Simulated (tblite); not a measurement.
# C3H5P (SMILES CC1=CP1): IPEA1-xTB

Aim: the vertical singlet–triplet gap of C3H5P at IPEA1-xTB, from 2 runs. Input form: an ASE script.

The results are computed with tblite 0.8.0.

19 further runs of the same task are left out: 19 set aside as unsound or not needed.

**1. The system as given**

The species is C3H5P (9 atoms), meant as a singlet with charge 0. SMILES: `CC1=CP1`. The coordinates come from a GFN2-xTB relaxation.

Bond lengths: C1–C2 1.469 Å, C2–C3 1.307 Å, C2–P4 1.847 Å, C3–P4 1.840 Å, C1–H5 1.090 Å, C1–H6 1.091 Å, C1–H7 1.088 Å, C3–H8 1.066 Å, P4–H9 1.422 Å. Some angles: C1–C2–C3 147.5°, C1–C2–P4 143.5°, C3–C2–P4 69.0°, C2–C3–P4 69.5°, C2–P4–C3 41.5°, C2–C1–H5 109.8°, C2–C1–H6 109.7°, C2–C1–H7 111.2°, C2–C3–H8 146.5°, P4–C3–H8 143.9°.

**2. Energy and forces at IPEA1-xTB**

The input, script.py:

```python
"""IPEA1-xTB energy and gradient with ASE"""
import json
import numpy as np
from ase import Atom, Atoms
from tblite.ase import TBLite
from ase.units import kJ, mol as mol_
from ase.units import Debye

atoms = Atoms([
    Atom("C", (0.169380, 0.865010, -1.003400)),
    Atom("C", (0.133910, -0.136060, 0.071730)),
    Atom("C", (-0.134310, -1.365020, 0.425220)),
    Atom("P", (0.510960, -0.409470, 1.859230)),
    Atom("H", (0.789030, 0.503310, -1.823990)),
    Atom("H", (-0.838670, 1.030640, -1.385090)),
    Atom("H", (0.570280, 1.811390, -0.646340)),
    Atom("H", (-0.467120, -2.327830, 0.111900)),
    Atom("H", (-0.733460, 0.028040, 2.390730)),
])
start = atoms.get_positions()

atoms.calc = TBLite(
    method="IPEA1-xTB",
    charge=0,
    multiplicity=1,
    accuracy=0.1,
    spin_polarization=1.0,
    verbosity=0,
)
print(f"Energy: {atoms.get_potential_energy() / (kJ / mol_):.6f} kJ/mol")
print(f"Dipole: {np.linalg.norm(atoms.get_dipole_moment()) / Debye:.4f} D")
for a, q in zip(atoms, atoms.get_charges()):
    print(f"{a.symbol}{a.index + 1} {q:+.4f}")
print("Forces (eV/angstrom):")
for a, F in zip(atoms, atoms.get_forces()):
    print(f"{a.symbol:<2} {F[0]:11.6f} {F[1]:11.6f} {F[2]:11.6f}")
json.dump(dict(energy=atoms.get_potential_energy(), forces=atoms.get_forces().tolist(), dipole=atoms.get_dipole_moment().tolist(), charges=atoms.get_charges().tolist(),
               symbols=atoms.get_chemical_symbols(), start=start.tolist(), final=atoms.positions.tolist()), open("results.json", "w"))
```

Launch:

```bash
$ python script.py
```

The log of the run:

```text
Energy: -32717.190439 kJ/mol
Dipole: 2.6493 D
C1 -0.0537
C2 -0.0110
C3 -0.0514
P4 -0.0551
H5 +0.0429
H6 +0.0451
H7 +0.0401
H8 +0.0704
H9 -0.0272
Forces (eV/angstrom):
C    -0.033419   -0.244756    0.218832
C    -0.026934   -0.188653   -0.380755
C     0.041563    0.069047   -0.454285
P    -0.855904    0.430888    0.908165
H     0.079415    0.016558   -0.135110
H    -0.098945    0.071721   -0.070892
H     0.046063    0.148100   -0.012071
H    -0.032060   -0.054379    0.037058
H     0.880221   -0.248525   -0.110944
```

It took 0.31 s on 1 thread of Intel Xeon at 2.70GHz, shared host.

**3. The triplet**

The input, run.py:

```python
# IPEA1-xTB energy and gradient with ASE
import json
import numpy as np
from ase import Atoms
from ase.units import Bohr
from tblite.ase import TBLite
from ase.units import Debye

mol = Atoms(["C", "C", "C", "P", "H", "H", "H", "H", "H"], positions=Bohr * np.array([
    [0.320082, 1.634632, -1.896151],
    [0.253053, -0.257116, 0.135550],
    [-0.253809, -2.579514, 0.803549],
    [0.965574, -0.773786, 3.513436],
    [1.491051, 0.951118, -3.446842],
    [-1.584857, 1.947627, -2.617441],
    [1.077673, 3.423031, -1.221406],
    [-0.882729, -4.398961, 0.211460],
    [-1.386039, 0.052988, 4.517825],
]))
start = mol.get_positions()

mol.calc = TBLite(
    method="IPEA1-xTB",
    multiplicity=3,
    accuracy=0.1,
    spin_polarization=1.0,
    verbosity=0,
)
print(f"E: {mol.get_potential_energy():.6f} eV")
print(f"Dipole: {np.linalg.norm(mol.get_dipole_moment()) / Debye:.4f} D")
print("Charges:", np.round(mol.get_charges(), 4))
print("Forces (eV/angstrom):")
for a, F in zip(mol, mol.get_forces()):
    print(f"{a.symbol:<2} {F[0]:11.6f} {F[1]:11.6f} {F[2]:11.6f}")
json.dump(dict(energy=mol.get_potential_energy(), forces=mol.get_forces().tolist(), dipole=mol.get_dipole_moment().tolist(), charges=mol.get_charges().tolist(),
               symbols=mol.get_chemical_symbols(), start=start.tolist(), final=mol.positions.tolist()), open("results.json", "w"))
```

Launch:

```bash
$ python run.py
```

The log of the run:

```text
E: -334.350858 eV
Dipole: 1.5620 D
Charges: [-0.0605  0.0084 -0.0351 -0.0427  0.0101  0.0186  0.007   0.0434  0.0508]
Forces (eV/angstrom):
C     0.191555   -0.708970   -0.208306
C     0.677484    3.967231   -1.236329
C    -0.643606   -3.256250    1.071659
P    -1.318004    0.687230    1.290630
H     0.030552    0.042756   -0.261470
H    -0.091128   -0.028340   -0.012772
H    -0.036566    0.046754    0.035531
H    -0.160636   -0.283356   -0.753227
H     1.350349   -0.467056    0.074283
```

Wall time 0.31 s (1 thread of Intel Xeon at 2.70GHz, shared host).

**4. What came out**

At IPEA1-xTB:

| quantity | value |
| --- | --- |
| singlet: total energy | -12.46132 Eh |
| singlet: dipole moment | 2.65 D |
| singlet: largest force on an atom | 1.320 eV/Å |
| triplet: total energy | -12.28717 Eh |
| triplet: dipole moment | 1.56 D |
| triplet: largest force on an atom | 4.210 eV/Å |
| vertical energy of the triplet above the singlet | 4.739 eV |

**Reading.** At this shape the triplet lies 4.74 eV (457 kJ/mol) above the singlet. The largest force (singlet) is 1.32 eV/Å: the shape isn't a stationary point for this species at this level. Mulliken charges (singlet) run from -0.06 on P4 to +0.07 on H8.
